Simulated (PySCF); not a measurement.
# C3H3 (SMILES [CH]1C=C1) at UHF/ma-def2-SVP (max memory mb 1860)

Wanted: a structure relaxation of C3H3. The job is set up through a Python script.

Program for the calculation: PySCF 2.14.0.

**1. Starting point**

The species is C3H3 (6 atoms), typed as a doublet with charge 0. As SMILES, `[CH]1C=C1`. Geometry: relaxed at PBE0-D4/def2-TZVP. The run starts from this shape.

Bond lengths: C1–C2 1.451 Å, C1–C3 1.451 Å, C2–C3 1.307 Å, C1–H4 1.090 Å, C2–H5 1.077 Å, C3–H6 1.077 Å. Angles: C1–C2–C3 63.2°, C2–C1–C3 53.5°, C1–C3–C2 63.2°, C1–C2–H5 148.3°, C3–C2–H5 148.5°, C2–C1–H4 129.6°, C3–C1–H4 129.6°, C1–C3–H6 148.3°, C2–C3–H6 148.5°.

**2. A structure relaxation at UHF/ma-def2-SVP (max memory mb 1860)**

Contents of run.py:

```python
from pyscf import gto
from pyscf.geomopt.geometric_solver import kernel as optimise

system = gto.M(
    atom='''
C     -0.672510    -0.511460    -0.389220
C      0.569550     0.236690    -0.449260
C      0.154530    -0.120620     0.737460
H     -1.684210    -0.200530    -0.649440
H      1.315420     0.727680    -1.051860
H      0.317210    -0.131770     1.802310
''',
    basis='ma-def2-svp',
    spin=1,
    verbose=3,
    max_memory=1860,
    charge=0,
)

myscf = system.UHF()
myscf.conv_tol = 1e-10
converged, mol_eq = optimise(myscf, maxsteps=60, convergence_set='GAU_TIGHT')
print('converged:', converged)
print(mol_eq.tostring())

myscf.reset(mol_eq)
system = mol_eq
myscf.kernel()
if not myscf.converged:
    myscf = myscf.newton().run(myscf.mo_coeff, myscf.mo_occ)
energy = myscf.e_tot
print('Final energy', energy)
```

Started as:

```console
OMP_NUM_THREADS=1 python run.py
```

Standard output:

```text
convergence_set           GAU_TIGHT
maxiter                   60
----------------------------------------------------------
Custom engine selected.
Bonds will be generated from interatomic distances less than 1.20 times sum of covalent radii
18 internal coordinates being used (instead of 18 Cartesians)
Internal coordinate system (atoms numbered from 1):
Distance 1-2
Distance 1-3
Distance 1-4
Distance 2-3
Distance 2-5
Distance 3-6
Angle 2-1-3
Angle 2-1-4
Angle 3-1-4
Angle 1-2-5
Angle 3-2-5
Angle 1-3-6
Angle 2-3-6
Out-of-Plane 2-1-3-5
Out-of-Plane 3-1-2-6
Dihedral 3-1-2-5
Dihedral 4-1-2-3
Dihedral 4-1-2-5
Dihedral 2-1-3-6
Dihedral 4-1-3-2
Dihedral 4-1-3-6
Dihedral 1-2-3-6
Dihedral 5-2-3-1
Dihedral 5-2-3-6
Translation-X 1-6
Translation-Y 1-6
Translation-Z 1-6
Rotation-A 1-6
Rotation-B 1-6
Rotation-C 1-6
> ===== Optimization Info: ====
> Job type: Energy minimization
> Maximum number of optimization cycles: 60
> Initial / maximum trust radius (Angstrom): 0.100 / 0.300
> Convergence Criteria:
> Will converge when all 5 criteria are reached:
>  |Delta-E| < 1.00e-06
>  RMS-Grad  < 1.00e-05
>  Max-Grad  < 1.50e-05
>  RMS-Disp  < 4.00e-05
>  Max-Disp  < 6.00e-05
> === End Optimization Info ===

[... 10 lines left out ...]
WARN: Mole.unit (angstrom) is changed to Bohr
[... 1 line left out ...]
converged SCF energy = -115.102362923983  <S^2> = 0.75986636  2S+1 = 2.0098421
[... 10 lines left out ...]
Step    0 : Gradient = 7.298e-03/1.254e-02 (rms/max) Energy = -115.1023629240
[... 11 lines left out ...]
converged SCF energy = -115.102478960614  <S^2> = 0.75991337  2S+1 = 2.0098889
[... 22 lines left out ...]
converged SCF energy = -115.102483567545  <S^2> = 0.75992637  2S+1 = 2.0099019
[... 22 lines left out ...]
converged SCF energy = -115.102485588286  <S^2> = 0.75993722  2S+1 = 2.0099127
[... 22 lines left out ...]
converged SCF energy = -115.102485741147  <S^2> = 0.7599387  2S+1 = 2.0099141
[... 22 lines left out ...]
converged SCF energy = -115.102485867731  <S^2> = 0.75994186  2S+1 = 2.0099173
[... 22 lines left out ...]
converged SCF energy = -115.102485870202  <S^2> = 0.75994249  2S+1 = 2.0099179
[... 22 lines left out ...]
converged SCF energy = -115.102485870299  <S^2> = 0.7599427  2S+1 = 2.0099181
[... 12 lines left out ...]
Converged! =D
[... 1 line left out ...]
converged: True
C          -0.67298382       -0.51240055       -0.38966600
C           0.56896320        0.23947613       -0.44360471
C           0.15682394       -0.11536306        0.73482133
H          -1.68468780       -0.20150751       -0.64989359
H           1.31460382        0.72423547       -1.05166334
H           0.31727066       -0.13445048        1.79999631

converged SCF energy = -115.102485870296  <S^2> = 0.75994266  2S+1 = 2.0099181
Final energy -115.1024858702963
```

Run time: 9.3 s. Hardware: 1 thread of Arm Neoverse V2, shared host; peak memory 0.15 GiB.

The path in brief:

| step | energy from the first frame kept (eV) | largest force (eV/Å) |
| --- | --- | --- |
| 0 | 0.0000 | 0.6448 |
| 1 | -0.0032 | 0.0460 |
| 2 | -0.0033 | 0.0193 |
| 3 | -0.0033 | 0.0068 |
| 4 | -0.0033 | 0.0039 |
| 5 | -0.0033 | 0.0011 |
| 6 | -0.0033 | 0.0003 |
| 7 | -0.0033 | 0.0000 |

After the run. Bond lengths: C1–C2 1.453 Å, C1–C3 1.453 Å, C2–C3 1.298 Å, C1–H4 1.090 Å, C2–H5 1.077 Å, C3–H6 1.077 Å. Angles: C1–C2–C3 63.5°, C2–C1–C3 53.1°, C1–C3–C2 63.5°, C1–C2–H5 147.7°, C3–C2–H5 148.8°, C2–C1–H4 129.6°, C3–C1–H4 129.6°, C1–C3–H6 147.7°, C2–C3–H6 148.8°.

**3. Summary of results**

Level: UHF/ma-def2-SVP (max memory mb 1860).

| quantity | value |
| --- | --- |
| total energy at the end | -115.10249 Eh |
| dipole moment | 1.33 D |
| HOMO energy (highest over α and β) | -7.87 eV |
| LUMO energy (lowest over α and β) | 2.20 eV |
| ⟨S²⟩ | 0.760 |

At the final geometry: Bond lengths: C1–C2 1.453 Å, C1–C3 1.453 Å, C2–C3 1.298 Å, C1–H4 1.090 Å, C2–H5 1.077 Å, C3–H6 1.077 Å. Angles: C1–C2–C3 63.5°, C2–C1–C3 53.1°, C1–C3–C2 63.5°, C1–C2–H5 147.7°, C3–C2–H5 148.8°, C2–C1–H4 129.6°, C3–C1–H4 129.6°, C1–C3–H6 147.7°, C2–C3–H6 148.8°. The optimisation took 7 steps and changed the energy by -0.003 eV.
